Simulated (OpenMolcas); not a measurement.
**SiH2F2 (SMILES F[SiH2]F), step by step**

Aim: the energy (HF/ANO-RCC-MB), then the energy (CASSCF(2,2)/ANO-RCC-VDZP), then an energy scan (CASPT2(2,2)/ANO-RCC-VDZP), then an energy scan (SC-NEVPT2(2,2)/ANO-RCC-VDZP), then the energy along one coordinate (MC-PDFT[tPBE](2,2)/ANO-RCC-VDZP) of SiH2F2. 

Program for the calculation: OpenMolcas 26.06.

### 1 The structure to begin with

SiH2F2 has 5 atoms, charge 0, and is taken as a singlet. As SMILES, `F[SiH2]F`. Geometry: relaxed at PBE0-D4/def2-TZVP.

Bond lengths: F1–Si2 1.586 Å, Si2–F3 1.586 Å, Si2–H4 1.474 Å, Si2–H5 1.474 Å. Angles: F1–Si2–F3 108.0°, F1–Si2–H4 108.5°, F1–Si2–H5 108.5°, F3–Si2–H4 108.5°, F3–Si2–H5 108.5°, H4–Si2–H5 114.6°.

### 2 A single-point energy at HF/ANO-RCC-MB (DKH2) (run 1)

The input, geom.xyz:

```xyz
5

F     -1.079010     0.538200     0.980720
Si    -0.005220    -0.000540    -0.054090
F      1.247630    -0.520590     0.766910
H     -0.590470    -1.138740    -0.786300
H      0.427070     1.121680    -0.907250
```

The input, step1.inp:

```
&GATEWAY
  Coord
  geom.xyz
  Basis
  ANO-RCC-MB
  Group
  NoSym

&SEWARD

&SCF
  PrOrbitals
  0

&LOCALISATION
  Occupied
  Freeze
  Pipek-Mezey

&LOCALISATION
  FileOrb
  $Project.LocOrb
  Virtual
  Pipek-Mezey
```

Command:

```console
$ export MOLCAS_MEM=1860
$ pymolcas step1.inp > step1.log
```

What it wrote, shortened:

```text
--- Start Module: gateway ---
[...]
--- Stop Module: gateway /rc=_RC_ALL_IS_WELL_ ---
[...]
      Basis functions           21
[...]
       Convergence after   8 Iterations
[...]
::    Total SCF energy                               -489.6688270042
[...]
      Total spin, S                                     0.0000000000
[...]
      Total electronic charge=   34.000000
      Total            charge=   -0.000000
[...]
      Dipole Moment (debye):
      Origin of the operator (angstrom)=    0.0425    0.0044    0.4410
                   X= -2.0890E-01               Y= -2.1788E-02               Z= -2.1649E+00           Total=  2.1751E+00
      Quadrupole Moment (debye*angstrom):
[...]
--- Start Module: localisation ---
[...]
--- Stop Module: localisation /rc=_RC_ALL_IS_WELL_ ---
--- Start Module: localisation ---
[...]
--- Stop Module: localisation /rc=_RC_ALL_IS_WELL_ ---
[...]
```

Run time: 2.4 s. Hardware: 1 thread of Arm Neoverse V1, shared host; peak memory 0.38 GiB.

### 3 The energy at CASSCF(2,2)/ANO-RCC-VDZP (DKH2) (run 2)

geom.xyz is that of step 2.

The input, step2.inp:

```
&GATEWAY
COORD=geom.xyz
BASIS=ANO-RCC-MB
GROUP=NoSym
&SEWARD
&RASSCF
FILEORB=$CurrDir/step1.LocOrb
ALTER=1
1 18 20
SPIN=1
NACTEL=2 0 0
INACTIVE=16
RAS2=2
ORBLISTING=Nothing
>>> COPY $Project.RunFile RUNFIL1
>>> COPY $Project.RasOrb INPORB
&GATEWAY
COORD=geom.xyz
BASIS=ANO-RCC-VDZP
GROUP=NoSym
&SEWARD
>>> COPY $Project.RunFile RUNFIL2
&EXPBAS
&RASSCF
FILEORB=$Project.ExpOrb
SPIN=1
NACTEL=2 0 0
INACTIVE=16
RAS2=2
ORBLISTING=Nothing
```

Command:

```console
$ export MOLCAS_MEM=1860
$ pymolcas step2.inp > step2.log
```

What it wrote, shortened:

```text
--- Start Module: gateway ---
[...]
      Basis functions           21
[...]
      Number of active orbitals                  2
[...]
      Spin quantum number                      0.0
[...]
      Active orbitals                            2
[...]
      Number of CSFs                             3
[...]
      Number of root(s) required                 1
[...]
      Convergence after 10 iterations
[...]
      printout of CI-coefficients larger than  0.05 for root  1
      energy=    -489.682188
      conf/sym  11     Coeff  Weight
             1  20   0.99431 0.98866
             3  02  -0.10649 0.01134
      Natural orbitals and occupation numbers for root  1
      sym 1:   1.977320   0.022680
      ************************************************************************************************************************
      *                                                    Final results                                                     *
[...]
::    RASSCF root number  1 Total energy:   -489.68218801
[...]
      Basis functions           56
[...]
      Convergence after 14 iterations
[...]
::    RASSCF root number  1 Total energy:   -489.96977165
[...]
      Total electronic charge=   34.000000
      Total            charge=   -0.000000
[...]
```

It took 7.8 s on 1 thread of Arm Neoverse V1, shared host; peak memory 0.39 GiB.

### 4 An energy scan at CASPT2(2,2)/ANO-RCC-VDZP (DKH2, ipea shift 0.25 Eh, pt2 variant SS) (run 3)

The input, step3.inp:

```
* F2H2Si CASPT2
>>> EXPORT MOLCAS_PRINT=2
>>> COPY $CurrDir/step2.RasOrb $Project.RasOrb
>>> ForEach K in (1, 2, 3, 4, 5, 6, 7, 8, 9)

&gateway
 coord=$CurrDir/point$K.xyz
 basis=ANO-RCC-VDZP
 group=NoSym

&seward

&rasscf
 fileorb=$Project.RasOrb
 spin=1
 nactel=2 0 0
 inactive=16
 ras2=2
 orblisting=Nothing

&caspt2
 imaginary=0.2
 frozen=7
>>> EndDo
```

Command:

```console
$ export MOLCAS_MEM=1860
$ pymolcas step3.inp > step3.log
```

What it wrote:

```text
--- Start Module: gateway ---

                                              &GATEWAY

                       available to each process: 1.9 GB of memory, 1 thread

++    Symmetry information:
      ---------------------

                    Character Table for C1

                             E
                    a        1  x, y, xy, Rz, z, xz, Ry, yz, Rx, I
--

++    Basis set information:
      ----------------------

      Basis set label: F.ANO-RCC...3S2P1D.

      Electronic valence basis set:
      ------------------
      Associated Effective Charge   9.000000 au
      Associated Actual Charge      9.000000 au
      Nuclear Model: Point charge

      Shell  nPrim  nBasis  Cartesian Spherical Contaminant
         s      14       3        X
         p       9       2        X
         d       4       1                 X

      Basis set label: SI.ANO-RCC...4S3P1D.

      Electronic valence basis set:
      ------------------
      Associated Effective Charge  14.000000 au
      Associated Actual Charge     14.000000 au
      Nuclear Model: Point charge

      Shell  nPrim  nBasis  Cartesian Spherical Contaminant
         s      17       4        X
         p      12       3        X
         d       5       1                 X

      Basis set label: F.ANO-RCC...3S2P1D.

      Electronic valence basis set:
      ------------------
      Associated Effective Charge   9.000000 au
      Associated Actual Charge      9.000000 au
      Nuclear Model: Point charge

      Shell  nPrim  nBasis  Cartesian Spherical Contaminant
         s      14       3        X
         p       9       2        X
         d       4       1                 X

      Basis set label: H.ANO-RCC...2S1P.

      Electronic valence basis set:
      ------------------
      Associated Effective Charge   1.000000 au
      Associated Actual Charge      1.000000 au
      Nuclear Model: Point charge

      Shell  nPrim  nBasis  Cartesian Spherical Contaminant
         s       8       2        X
         p       4       1        X
--

++    Molecular structure info:
      -------------------------

                    ************************************************
                    **** Cartesian Coordinates / bohr, angstrom ****
                    ************************************************

     Center  Label                x              y              z                     x              y              z
        1      F1              -2.149667       0.801890       1.714877             -1.137555       0.424342       0.907474
        2      SI2             -0.120498      -0.216181      -0.240630             -0.063765      -0.114398      -0.127336
        3      F3               2.247045      -1.198933       1.310835              1.189085      -0.634448       0.693664
        4      H4              -1.115827      -2.151907      -1.485892             -0.590470      -1.138740      -0.786300
        5      H5               0.696411       1.904508      -1.852869              0.368525       1.007822      -0.980496

                    ***************************************
                    *    InterNuclear Distances / bohr    *
                    ***************************************

               1 F1            2 SI2           3 F3            4 H4            5 H5
    1 F1       0.000000
    2 SI2      2.996332        0.000000
    3 F3       4.847435        2.996349        0.000000
    4 H4       4.476457        2.507666        4.476466        0.000000
    5 H5       4.695183        2.786391        4.695192        4.457956        0.000000

                    *******************************************
                    *    InterNuclear Distances / angstrom    *
                    *******************************************

               1 F1            2 SI2           3 F3            4 H4            5 H5
    1 F1       0.000000
    2 SI2      1.585591        0.000000
    3 F3       2.565152        1.585600        0.000000
    4 H4       2.368839        1.327000        2.368844        0.000000
    5 H5       2.484584        1.474495        2.484589        2.359049        0.000000

                    **************************************
                    *    Valence Bond Angles / degree    *
                    **************************************
                          Atom centers                 Phi
                      1 F1       2 SI2      3 F3       107.98
                      1 F1       2 SI2      4 H4       108.52
                      1 F1       2 SI2      5 H5       108.52
                      3 F3       2 SI2      4 H4       108.52
                      3 F3       2 SI2      5 H5       108.52
                      4 H4       2 SI2      5 H5       114.62
--

            Nuclear Potential Energy            119.49882621 au

--- Stop Module: gateway /rc=_RC_ALL_IS_WELL_ ---

--- Start Module: seward ---

                                              &SEWARD

                       available to each process: 1.9 GB of memory, 1 thread

[... 130 lines left out ...]
      Convergence after 10 iterations
[... 12 lines left out ...]
      conf/sym  11     Coeff  Weight
[... 14 lines left out ...]
      RASSCF energy for state  1                   -489.95852449
[... 42 lines left out ...]
      Dipole Moment (debye):
[... 109 lines left out ...]
      Imaginary shift                            0.20
[... 50 lines left out ...]
      Total energy:            -490.4331817467
[... 277 lines left out ...]
                                         RASSCF iterations: Energy and convergence statistics
[... 21 lines left out ...]
      energy=    -489.969767
[... 11 lines left out ...]
++    Final optimization conditions:
[... 17 lines left out ...]
      Von Neumann Entropy (Root   1) =  0.07330
[... 96 lines left out ...]
 ###    WARNING: User changed nr of frozen orbitals.                         ###
[... 88 lines left out ...]
      Reference energy:        -489.9697669048
[... 209 lines left out ...]
      Nuclear repulsion energy =  118.09960700
[... 89 lines left out ...]
      printout of CI-coefficients larger than  0.05 for root  1
[... 9 lines left out ...]
      *                                                    Final results                                                     *
[... 19 lines left out ...]
::    RASSCF root number  1 Total energy:   -489.96468625
[... 85 lines left out ...]
      Spin density orbitals for root   1 are written to the SPDORB.1 file
[... 97 lines left out ...]
  FINAL CASPT2 RESULT:
[... 25 lines left out ...]
::    CASPT2 Root  1     Total energy:   -490.43764156
[... 272 lines left out ...]
      Note: transformation to natural orbitals
[... 8 lines left out ...]
      Natural orbitals and occupation numbers for root  1
[... 20 lines left out ...]
      Final state energy(ies):
[... 87 lines left out ...]
      Natural orbitals for root   1 are written to the RASORB.1 file
[... 72 lines left out ...]
 Compute H0 matrices for state    1
[... 33 lines left out ...]
      Reference weight:           0.89002
[... 282 lines left out ...]
      Convergence after  9 iterations
[... 12 lines left out ...]
      conf/sym  11     Coeff  Weight
[... 14 lines left out ...]
      RASSCF energy for state  1                   -489.90753475
[... 42 lines left out ...]
      Dipole Moment (debye):
[... 107 lines left out ...]
      Imaginary shift                            0.20
[... 49 lines left out ...]
      Total energy:            -490.3784671879
[... 274 lines left out ...]
                                         RASSCF iterations: Energy and convergence statistics
[... 21 lines left out ...]
      energy=    -489.869772
[... 11 lines left out ...]
++    Final optimization conditions:
[... 17 lines left out ...]
      Von Neumann Entropy (Root   1) =  0.47433
[... 94 lines left out ...]
 ###    WARNING: User changed nr of frozen orbitals.                         ###
[... 86 lines left out ...]
      Reference energy:        -489.8697720571
[... 209 lines left out ...]
      Nuclear repulsion energy =  114.85125319
[... 89 lines left out ...]
      printout of CI-coefficients larger than  0.05 for root  1
[... 9 lines left out ...]
      *                                                    Final results                                                     *
[... 19 lines left out ...]
::    RASSCF root number  1 Total energy:   -489.84211776
[... 83 lines left out ...]
      Spin density orbitals for root   1 are written to the SPDORB.1 file
[... 96 lines left out ...]
  FINAL CASPT2 RESULT:
[... 25 lines left out ...]
::    CASPT2 Root  1     Total energy:   -490.30989042
[... 272 lines left out ...]
      Note: transformation to natural orbitals
[... 8 lines left out ...]
      Natural orbitals and occupation numbers for root  1
[... 20 lines left out ...]
      Final state energy(ies):
[... 85 lines left out ...]
      Natural orbitals for root   1 are written to the RASORB.1 file
[... 72 lines left out ...]
 Compute H0 matrices for state    1
[... 31 lines left out ...]
      Reference weight:           0.89062
[... 284 lines left out ...]
      Convergence after  7 iterations
[... 12 lines left out ...]
      conf/sym  11     Coeff  Weight
[... 14 lines left out ...]
      RASSCF energy for state  1                   -489.82410611
[... 42 lines left out ...]
      Dipole Moment (debye):
[... 11 lines left out ...]
      LoProp population analysis for root number:  1
      -----------------------------------------------

++    LoProp analysis:
      ----------------

++    Static properties:
      ------------------

      LoProp Charges per center

                   F1       SI2      F3       H4       H5
      Nuclear      9.0000  14.0000   9.0000   1.0000   1.0000
      Electronic  -9.5343 -12.7981  -9.5343  -1.0010  -1.1324

      Total       -0.5343   1.2019  -0.5343  -0.0010  -0.1324
--

      Natural Bond Order analysis for root number:  1

++    Natural Bond Order analysis
      ---------------------------
      Based on LoProp computed density
      -------------------------------------------------------------------------------------
      Atom A       Atom B       Bond Order
      -------------------------------------------------------------------------------------
      NBO located      1.000 non-bonded electrons on atom F1
      NBO located      1.011 non-bonded electrons on atom F1
      NBO located      0.993 non-bonded electrons on atom SI2
      NBO located      1.000 non-bonded electrons on atom SI2
      NBO located      1.000 non-bonded electrons on atom SI2
      NBO located      0.997 non-bonded electrons on atom SI2
      NBO located      0.998 non-bonded electrons on atom SI2
      NBO located      1.000 non-bonded electrons on atom F3
      NBO located      1.004 non-bonded electrons on atom F3
      The remaining    8.765 electrons are to be considered as diffuse
--

--

      Average orbitals are written to the RASORB file
      Natural orbitals for root   1 are written to the RASORB.1 file
      Spin density orbitals for root   1 are written to the SPDORB.1 file

--- Stop Module: rasscf /rc=_RC_ALL_IS_WELL_ ---
--- Module rasscf spent 1 second ---

--- Start Module: caspt2 ---

                                              &CASPT2

                       available to each process: 1.9 GB of memory, 1 thread

 ###############################################################################
 ###    WARNING: User changed nr of frozen orbitals.                         ###
 ###############################################################################

++    Wave function specifications:
      -----------------------------

      Number of closed shell electrons          18
      Number of electrons in active shells       2
      Max number of holes in RAS1 space          0
      Max number of electrons in RAS3 space      0
      Number of inactive orbitals                9
      Number of active orbitals                  2
      Number of secondary orbitals              38
      Spin quantum number                      0.0
      State symmetry                             1
      Number of CSFs                             3
      Number of CASSCF root(s) available         1
      CASPT2 state passed to geometry opt.       1
      A file JOBMIX will be created
      This is a CASSCF or RASSCF reference function
--

++    Orbital specifications:
      -----------------------

      Symmetry species                           1
                                                 a
      Frozen orbitals                            7
      Inactive orbitals                          9
      Active orbitals                            2
      Secondary orbitals                        38
      Deleted orbitals                           0
      Number of basis functions                 56
--

++    CASPT2 specifications:
      ----------------------

      Type of calculation                        SS-CASPT2
      Fock operator                              state-specific
      IPEA shift                                 0.25
      Real shift                                 0.00
      Imaginary shift                            0.20
      The input orbitals will be transformed to quasi-canonical
--

--------------------------------------------------------------------------------
 Estimated memory requirements:
  POLY3 :                   250070
  RHS:                      288147
  SIGMA :                   316690
  PRPCTL:                        0
 Available workspace:    232489168

++ CASPT2 computation for group   1

********************************************************************************
 Multi-State initialization phase begins for group   1
--------------------------------------------------------------------------------
********************************************************************************
 Compute H0 matrices for state    1
--------------------------------------------------------------------------------
--------------------------------------------------------------------------------
 H0 matrices have been computed.

********************************************************************************
  CASPT2 EQUATION SOLUTION
--------------------------------------------------------------------------------

  Total nr of CASPT2 parameters:
   Before reduction:       97010
   After  reduction:       93049

 Variance of |WF0>:       2.1788991658

 The contributions to the second order correlation energy in atomic units.
-----------------------------------------------------------------------------------------------------------------------------
  IT.      VJTU        VJTI        ATVX        AIVX        VJAI        BVAT        BJAT        BJAI        TOTAL       RNORM
-----------------------------------------------------------------------------------------------------------------------------
   1     0.000000   -0.000010   -0.000000   -0.001869   -0.012027   -0.000055   -0.015902   -0.433828   -0.463691    0.000720
   2     0.000000   -0.000010   -0.000000   -0.001887   -0.012033   -0.000055   -0.015907   -0.433836   -0.463728    0.000085
   3     0.000000   -0.000010   -0.000000   -0.001888   -0.012032   -0.000055   -0.015905   -0.433834   -0.463725    0.000006
-----------------------------------------------------------------------------------------------------------------------------

  FINAL CASPT2 RESULT:

      Reference energy:        -489.8241061067
      E2 (Non-variational):      -0.4637241406
      Shift correction:          -0.0015979031
      E2 (Variational):          -0.4653220437
      Total energy:            -490.2894281504
      Residual norm:              0.0000006522
      Reference weight:           0.89096

      Contributions to the CASPT2 correlation energy
      Active & Virtual Only:         -0.0000552894
      One Inactive Excited:          -0.0177927730
      Two Inactive Excited:          -0.4458760782

++ Denominators, etc.
--------------------------------------------------------------------------------------------------------------
 Report on small energy denominators, large coefficients, and large energy contributions.
CASE  SYMM ACTIVE-MIX  NON-ACTIVE INDICES          DENOMINATOR     RHS VALUE       COEFFICIENT     CONTRIBUTION
--

   (Skipping property calculation,
    use PROP keyword to activate)
--

  Total CASPT2 energies:
::    CASPT2 Root  1     Total energy:   -490.28942815

  A NEW JOBIPH FILE NAMED 'JOBMIX' IS PREPARED.
********************************************************************************
--- Stop Module: caspt2 /rc=_RC_ALL_IS_WELL_ ---

>>> END FOREACH

.##################.
.# Happy landing! #.
.##################.

    Timing: Wall=45.89 User=37.94 System=6.42
```

Run time: 47 s. Hardware: 1 thread of Arm Neoverse V1, shared host; peak memory 0.39 GiB.

The scan, from its lowest point:

```
H4–Si2 (Å)  energy (kJ/mol)
     1.327             27.0
     1.474              0.0
     1.622             15.3
     1.843             74.6
     2.138            170.7
     2.507            273.5
     2.949            350.7
     3.539            392.3
     4.423            404.4
```

[end of part 1 of 3]
